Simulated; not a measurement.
Results of PBE (plane waves, PAW) for diamond-structure Ge.

Settings: plane-wave cutoff 500 eV, 12×12×1 k mesh (along the axes of the cell as run), Fermi–Dirac smearing 0.05 eV, scalar-relativistic PAW data made under PBE.

Question: What does this level give for the surface energy of the (111) face and work function of the (111) face?

Answer: 
- surface energy of the (111) face: 1.09 J/m²
- work function of the (111) face: 4.57 eV

The slab of 12 atoms is relaxed and unreconstructed.

The computed numbers hold no vibrational or temperature effects.
